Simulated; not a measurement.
# NH3O (triplet): inputs that go wrong at distance N1–H4 along a hydrogen transfer = 1.093 Å

1 input is run for NH3O (triplet) as typed; the log has to tell whether the result can be used and what must change.

Computed with an electronic-structure code, Gaussian basis. Level: the settings change from run to run.

## Step 1: The system

The geometry derives from fragments relaxed apart (PBE0/def2-TZVP) and kept rigid, so it is no stationary point. A hydrogen atom is moved between rigid fragments.

5 atoms, charge 0, spin multiplicity 3.

Atoms are counted from 1 here; the program's logs count them from 0.

Bond lengths: N1–H2 1.012 Å, N1–H3 1.012 Å, N1–H4 1.093 Å. Angles: H2–N1–H3 107.1°, H2–N1–H4 107.1°, H3–N1–H4 107.1°.

## Step 2: Input 1

Contents of in.yaml:

```yaml
crystal:
  periodic: [false, false, false]
  atoms:
    - {symbol: N, position_ang: [-1.256705, -0.017258, -0.026862]}
    - {symbol: H, position_ang: [-1.553985, 0.950575, -0.026861]}
    - {symbol: H, position_ang: [-1.553984, -0.419557, 0.853398]}
    - {symbol: H, position_ang: [-0.163705, -0.017258, -0.026862]}
    - {symbol: O, position_ang: [1.306295, -0.017257, -0.026862]}
basis:
  gaussian: {orbitals: 6-31G}
magnetization: {spin_polarized: false, initial_magnetization: 2}
correlation: {method: sc_nevpt2, electrons: all, active_space: {window: {electrons: 4, orbitals: 4}, places: [1, 2]}}
```

The run is started by

```console
$ dft run in.yaml --threads 1 --pin off --events-out ev --progress --plain --max-ram 2393MiB
```

Output:

```text
Error: invalid value for `correlation.active_space`: name one of window, places and ras
```

Run time: 0.03 s. Hardware: 1 thread of Intel Xeon Platinum 8488C, shared host.

Diagnosis: The run was refused. The active space is defined twice. Cure: keep one definition.

## Step 3: How the runs ended

```
input              level    ended                              cause    time
    1  NEVPT2(4,4)/6-31G  refused  the active space is defined twice  0.03 s
```

1 refused.
